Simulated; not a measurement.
The (112) face of germanium in a growth gas of 10 Torr H2 at 1000 K. For the counts of H on the top face that lie lowest in this gas, and for the bare face, the lowest of the starts tried (cell area 81.3 Å²). G₀ is the top face's excess energy a cell: the slab's energy less bulk crystal and ½ H2 at 0 K for each atom, less the H-closed bottom (half the excess of the slab with H on both faces). Vibrations of the surface, zero-point energies and the entropy of mixing on the surface are left out, and the structures are those that fit small cells.

Computed with PBE (plane waves to 420 eV, PAW).

```csv
structure (named by its start),H,G₀ (eV a cell)
"1 pair of surface atoms bonded, no caps",0,4.52
"1 pair of surface atoms bonded, H on all but both atoms of one pair (paired Ge atom of the top plane)",4,2.89
"1 pair of surface atoms bonded, H on 5 of 6 dangling bonds, none on a Ge atom of the top plane (ends with 1.0 μB)",5,2.50
"1 pair of surface atoms bonded, H on every dangling bond",6,1.80
"unpaired: 0 pairs of surface atoms bonded, H on every dangling bond",8,2.05
```

Gas data: H2 has Θ_rot = 85.35 K, σ = 2, Θ_vib = 5987 K.

Find the chemical potential of H in this gas, then the surface energy of each structure. Which one does the gas favour?

For an ideal gas μ = −kT ln(q_t q_r q_v) with q_t = (2πmkT/h²)^(3/2) kT/p, q_r = T/(σΘ_rot), q_v = 1/(1 − e^(−Θ_vib/T)); kT = 0.0862 eV. H2: q_t = 1.76e8, q_r = 5.86, q_v = 1.003, μ = -1.789 eV, so Δμ(H) = -0.894 eV. With γ = (G₀ − n_H Δμ(H))/A and 1 eV/Å² = 16.02 J/m²: 0 H: 0.89 J/m²; 4 H: 1.27 J/m²; 5 H: 1.37 J/m²; 6 H: 1.41 J/m²; 8 H: 1.81 J/m². Lowest: 1 pair of surface atoms bonded, no caps, by 0.38 J/m².

Loss of hydrogen. The H-covered start (6 H) and the lowest bare one cross where Δμ(H) = (G₀(H) − G₀(bare))/n_H = -0.45 eV; at 10 Torr H2 the formula above reaches that value near 560 K. Above it the bare face is lower. The bare row is the best of small cells; a real clean face may reconstruct on a larger one and lie lower, which would bring the crossing down, and partly covered structures and the entropy of mixing smear the change over a range of temperature.
